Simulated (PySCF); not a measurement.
**Nonlinear optical response: SMILES C=C/C=C(/F)[S-], [C4H4FS]-, charge -1**

Geometry:
```tsv
atom	x (Å)	y (Å)	z (Å)
C1	-1.789	-0.511	0.379
C2	-0.705	0.011	-0.213
C3	0.622	-0.069	0.283
C4	1.699	0.476	-0.347
F5	2.907	0.276	0.320
S6	1.791	1.337	-1.777
H7	-2.775	-0.418	-0.047
H8	-1.721	-1.051	1.312
H9	-0.816	0.546	-1.149
H10	0.796	-0.592	1.216
```

Total charge -1.

Theory: quadratic response HSE06/def2-SVPD first hyperpolarisability, Taylor convention, gas phase (PySCF). Geometry: GFN2-xTB.

For a gas-phase anion, states above the detachment energy (about 0.4 eV, taken as minus the energy of the highest occupied orbital) lie in the continuum and depend on the basis.

Q: What is the first hyperpolarisability, and how does it disperse?

A: In au, Taylor convention; the vector part is βᵢ = ⅓ Σⱼ (βᵢⱼⱼ + βⱼᵢⱼ + βⱼⱼᵢ):
| process | λ (nm) | β vector norm | β HRS | depolarisation ratio |
| --- | --- | --- | --- | --- |
| static β(0;0,0) | ∞ | 313.5 | 160.2 | 3.05 |
| second harmonic β(−2ω;ω,ω) | 1064 | 504.7 | 270.2 | 3.08 |
| Pockels β(−ω;ω,0) | 1064 | 345.7 | – | – |
| second harmonic β(−2ω;ω,ω) | 800 | 1259.1 | 626.6 | 3.69 |
| Pockels β(−ω;ω,0) | 800 | 385.4 | – | – |

Q: Which lowest excitations and polarisabilities go with it?

A: S1 3.89 eV (f = 0.000); S2 3.91 eV (f = 0.415); S3 4.14 eV (f = 0.014); isotropic α 99.4 au static, 102.6 au at 1064 nm, 105.3 au at 800 nm, 115.8 au at 532 nm, 143.9 au at 400 nm.

Run time: the PySCF run behind this (10 atoms in its input) took 25 s of wall time on one thread of Arm Neoverse V1, with a peak memory of 0.64 GiB. The host was shared with other jobs.
